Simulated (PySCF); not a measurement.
# BSiH5 (boranylsilane): levels of theory compared

Wanted: a comparison of 6 runs (MP2/STO-3G, MP2/3-21G, MP2/6-31G, MP2/6-31G*, MP2/6-31G**, MP2/6-311G**) of BSiH5 (boranylsilane). Input form: a Python script.

The calculation is run with PySCF 2.14.0.

**1. The structure to begin with**

BSiH5: 7 atoms, total charge 0, spin state singlet. As SMILES, `B[SiH3]`. Geometry: relaxed at PBE0-D4/def2-TZVP.

Bond lengths: B1–Si2 2.010 Å, B1–H3 1.196 Å, B1–H4 1.195 Å, Si2–H5 1.492 Å, Si2–H6 1.492 Å, Si2–H7 1.487 Å. Angles: B1–Si2–H5 108.8°, B1–Si2–H6 108.8°, B1–Si2–H7 115.1°, Si2–B1–H3 118.9°, Si2–B1–H4 123.6°, H5–Si2–H6 107.3°, H5–Si2–H7 108.3°, H6–Si2–H7 108.3°, H3–B1–H4 117.5°.

**2. A single-point energy at MP2/STO-3G (run 1)**

calc.py reads:

```python
from pyscf import gto, scf, mp

system = gto.M(
    atom='''
B     -0.081636    -2.246884     0.386071
Si     0.168375     1.484002    -0.280624
H     -2.127832    -3.194771     0.548210
H      1.712848    -3.595204     0.633814
H     -1.164071     2.066227    -2.697017
H     -1.178433     2.866148     1.775587
H      2.786401     2.492171    -0.452589
''',
    verbose=3,
    basis='sto-3g',
    unit='bohr',
    max_memory=1860,
)

myscf = scf.RHF(system)
myscf.conv_tol = 1e-10
myscf.kernel()
if not myscf.converged:
    myscf = myscf.newton().run(myscf.mo_coeff, myscf.mo_occ)

pt = mp.MP2(myscf, frozen=6).run()
etot = pt.e_tot
print('E(%s) = %.9f' % ('MP2', etot))
```

On the command line:

```sh
$ OMP_NUM_THREADS=1 python calc.py
```

The program printed:

```text
converged SCF energy = -312.842489559739
E(RMP2) = -312.917878645145  E_corr = -0.0753890854064933
E(SCS-RMP2) = -312.930281145618  E_corr = -0.0877915858792844
E(MP2) = -312.917878645
```

Run time: 0.7 s. Hardware: 1 thread of Arm Neoverse V1, shared host; peak memory 0.12 GiB.

**3. A single-point energy at MP2/3-21G (run 2)**

job.py reads:

```python
from pyscf import gto, mp

mol = gto.Mole()
mol.atom = [
    ('B', (-0.043200, -1.189000, 0.204300)),
    ('Si', (0.089100, 0.785300, -0.148500)),
    ('H', (-1.126000, -1.690600, 0.290100)),
    ('H', (0.906400, -1.902500, 0.335400)),
    ('H', (-0.616000, 1.093400, -1.427200)),
    ('H', (-0.623600, 1.516700, 0.939600)),
    ('H', (1.474500, 1.318800, -0.239500)),
]
mol.max_memory = 1860
mol.charge = 0
mol.basis = '3-21g'
mol.verbose = 3
mol.build()

hf = mol.RHF()
hf.conv_tol = 1e-10
hf.kernel()
if not hf.converged:
    hf = hf.newton().run(hf.mo_coeff, hf.mo_occ)

pt = mp.MP2(hf, frozen=6).run()
e_final = pt.e_tot
print('E = %.10f Eh' % e_final)
```

On the command line:

```sh
$ OMP_NUM_THREADS=1 python job.py
```

The program printed:

```text
converged SCF energy = -314.782986357387
E(RMP2) = -314.892272137365  E_corr = -0.109285779977816
E(SCS-RMP2) = -314.902941469451  E_corr = -0.119955112063735
E = -314.8922721374 Eh
```

Wall time 0.72 s (1 thread of Arm Neoverse V1, shared host); peak memory 0.12 GiB.

Runs 3 to 5 aren't shown in full; the table further down has their settings and results.

**4. The energy at MP2/6-311G(d,p) (run 6)**

run.py reads:

```python
# B[SiH3]
from pyscf import gto, scf, mp

molecule = gto.Mole()
molecule.atom = '''
B     -0.081636    -2.246884     0.386071
Si     0.168375     1.484002    -0.280624
H     -2.127832    -3.194771     0.548210
H      1.712848    -3.595204     0.633814
H     -1.164071     2.066227    -2.697017
H     -1.178433     2.866148     1.775587
H      2.786401     2.492171    -0.452589
'''
molecule.charge = 0
molecule.basis = '6-311g**'
molecule.verbose = 3
molecule.unit = 'bohr'
molecule.max_memory = 1860
molecule.build()

mf = scf.RHF(molecule)
mf.conv_tol = 1e-10
mf.kernel()
if not mf.converged:
    mf = mf.newton().run(mf.mo_coeff, mf.mo_occ)

pt = mp.MP2(mf, frozen=6).run()
etot = pt.e_tot
print('Final energy', etot)
```

On the command line:

```sh
$ OMP_NUM_THREADS=1 python run.py
```

The program printed:

```text
converged SCF energy = -316.493492767213
E(RMP2) = -316.690439170603  E_corr = -0.196946403390387
E(SCS-RMP2) = -316.707472804332  E_corr = -0.213980037119307
Final energy -316.69043917060293
```

It took 1.2 s on 1 thread of Arm Neoverse V1, shared host; peak memory 0.15 GiB.

**5. Overview of the runs**

| run | level | energy (Eh) | dipole moment (D) of the reference | HOMO energy (eV) | LUMO energy (eV) | wall time |
| --- | --- | --- | --- | --- | --- | --- |
| 1 | MP2/STO-3G | -312.917879 | 0.21 | -9.59 | 6.27 | 0.7 s |
| 2 | MP2/3-21G | -314.892272 | 0.46 | -11.44 | 1.39 | 0.72 s |
| 3 | MP2/6-31G | -316.513833 | 0.58 | -11.35 | 1.55 | 0.78 s |
| 4 | MP2/6-31G* (spherical functions) | -316.610263 | 0.52 | -11.37 | 1.60 | 0.86 s |
| 5 | MP2/6-31G** (spherical functions) | -316.649120 | 0.51 | -11.34 | 1.61 | 1 s |
| 6 | MP2/6-311G** | -316.690439 | 0.52 | -11.41 | 1.24 | 1.2 s |

**6. Outcome**

| quantity | value |
| --- | --- |
| run 6: total energy | -316.69044 Eh |
| run 6: dipole moment (Hartree–Fock density) | 0.52 D |
| run 6: HOMO energy (Hartree–Fock orbitals) | -11.41 eV |
| run 6: LUMO energy (Hartree–Fock orbitals) | 1.24 eV |
| run 6: HOMO–LUMO gap (Hartree–Fock orbitals) | 12.65 eV |
| run 6: correlation energy (6 core orbitals frozen) | -196.9 mEh |

**Reading.** In run 1 the basis is minimal, so the values are rough. All runs together took 5.3 s, the longest 1.2 s.
